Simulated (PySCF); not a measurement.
Species: C5H4O.
Geometry (PBE0-D3(BJ)/def2-SVP, Å), atoms numbered from 1 in this order:
```xyz
10
C5H4O angstrom
C      2.5733    0.4586    0.4350
C      1.3658    0.0824    0.0622
C      0.2056   -0.2879   -0.3020
C     -1.0213   -0.6450   -0.6619
C     -2.2052    0.1158   -0.2237
O     -3.3339   -0.1792   -0.5275
H      3.4614   -0.0979    0.1173
H      2.7239    1.3367    1.0720
H     -1.2034   -1.5191   -1.2981
H     -1.9772    1.0002    0.4228
```

Method used: PBE0-D3(BJ)/def2-SVP geometry optimisation, gas phase (PySCF 2.14.0).

Take the most abundant isotopes and a rigid rotor. The values belong to one conformer with, in the numbering `[CH2:1]=[C:2]=[C:3]=[CH:4][CH:5]=[O:6]`, C3–C4–C5–O6 180°.

(1) What are A, B and C (MHz)?

(2) What kind of rotor is it?

(3) Is it planar, by Δ = Ic − Ia − Ib?

(4) Which types of transition are allowed, and where do some lines up to J = 2 fall?

(5) Estimate the classical rotational partition function at 25 K, 200 K and 298.15 K.

Results:

(1) Ia = 17.01, Ib = 367.11, Ic = 384.13 u·Å²; 505379 MHz·u·Å²/I gives A = 29708, B = 1377, C = 1316 MHz.

(2) A near-prolate asymmetric top: κ = (2 × 1377 − 29708 − 1316)/(29708 − 1316) = -1.00.

(3) Planar: Δ = Ic − Ia − Ib = 0.00 u·Å². For a rigid frame Δ = −2 Σ m c², so it vanishes when all atoms lie in the ab plane; here none is more than 0.01 Å from it.

(4) The dipole components are |μa| = 3.87 D, |μb| = 0.21 D, |μc| = 0.00 D; the mirror of this Cs structure is the ab plane, so μc vanishes by symmetry and there are no c-type lines. Intensities carry the squares of the components, which stand as 1.00 : 0.00 (a : b). Some lines, for components of 0.1 D or more:

| type | branch | J(Ka,Kc) | MHz | lower level (cm⁻¹) |
| --- | --- | --- | --- | --- |
| a | R | 1(0,1) ← 0(0,0) | 2692 | 0.000 |
| a | R | 2(1,2) ← 1(1,1) | 5324 | 1.035 |
| a | R | 2(0,2) ← 1(0,1) | 5384 | 0.090 |
| a | R | 2(1,1) ← 1(1,0) | 5446 | 1.037 |
| b | Q | 1(1,0) ← 1(0,1) | 28392 | 0.090 |
| b | Q | 2(1,1) ← 2(0,2) | 28453 | 0.269 |
| b | R | 1(1,1) ← 0(0,0) | 31023 | 0.000 |
| b | R | 2(1,2) ← 1(0,1) | 33655 | 0.090 |
| b | Q | 2(2,0) ← 2(1,1) | 84993 | 1.219 |
| b | Q | 2(2,1) ← 2(1,2) | 85176 | 1.212 |
| b | R | 2(2,1) ← 1(1,0) | 90439 | 1.037 |
| b | R | 2(2,0) ← 1(1,1) | 90500 | 1.035 |

(5) Point group Cs, symmetry number σ = 1; q = (√π/σ)·√((kT/h)³/(ABC)), k/h = 20836.6 MHz/K: 2870 at 25 K, 65000 at 200 K, 118000 at 298.15 K.

Not checked by PBE0-D3(BJ)/def2-SVP frequencies. No vibrational averaging or centrifugal distortion is included, and the geometry carries the error of its method.

The PBE0-D3(BJ)/def2-SVP geometry optimisation behind this (10 atoms in its input) took 18 s on one thread (processor not recorded).
